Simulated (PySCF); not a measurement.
Gas-phase XPS of `CC(C)[S-]`, computed

C₃H₇S (charge -1).
SMILES with atom numbers: `[CH3:1][CH:2]([CH3:3])[S-:4]`

Structure used (PBE0-D3(BJ)/def2-SVP), in Å, numbered top down from 1:
```xyz
11
C3H7S angstrom
C     -1.151   -0.555    0.052
C     -0.120    0.547   -0.190
C      1.294   -0.010   -0.027
S     -0.402    1.973    0.898
H     -1.082   -0.888    1.102
H     -1.018   -1.436   -0.614
H     -2.165   -0.151   -0.089
H     -0.222    0.855   -1.255
H      1.440   -0.317    1.023
H      1.504   -0.879   -0.689
H      2.031    0.782   -0.233
```

Method used: delta-SCF UKS SCAN, pcX-2 on the ionised atom, pcseg-1 elsewhere, spin-free X2C (PySCF 2.14.0). Each binding energy is the total energy of the core-ionised species, with the hole localised on one atom, minus that of the ground state; both are solved self-consistently, so orbital relaxation is included.

What binding energy does each computed site have?

| atom(s) | bonded to | level | binding energy (eV) | above the level's lowest (eV) | count |
| --- | --- | --- | --- | --- | --- |
| C1/C3 | C and 3 H | C 1s | 285.82 | +0.13 | 2 |
| C2 | S, 2 C and H | C 1s | 285.69 | 0.00 | 1 |
| S4 | C | S 1s | 2468.54 | 0.00 | 1 |

The 2 C 1s values lie within 0.13 eV of each other; Gaussian lines of 0.5 eV full width would blend them into one maximum.

Which effective nuclear charge Zeff reproduces each element's mean 1s value in the hydrogen-like formula E = 13.606 eV × Zeff²?

C (Z = 6): mean 285.8 eV, Zeff = 4.58, Z − Zeff = 1.42; S (Z = 16): mean 2468.5 eV, Zeff = 13.47, Z − Zeff = 2.53. Means run over the listed sites, weighted by atom count.

Atoms equivalent by their bonding share one computed value, that of the first of them. Not every level is listed. The species carries charge -1, so core ionisation leaves a neutral species. The basis sets have no added diffuse functions. Geometry: PBE0-D3(BJ)/def2-SVP; no solvent, vibrations or thermal averaging. The geometry's basis has no diffuse functions, a weakness for an anion.

Timing: the PySCF run behind this (11 atoms in its input) took 26 s of wall time on one thread of Intel Xeon Platinum 8175M, with a peak memory of 0.42 GiB. The host was shared with other jobs.
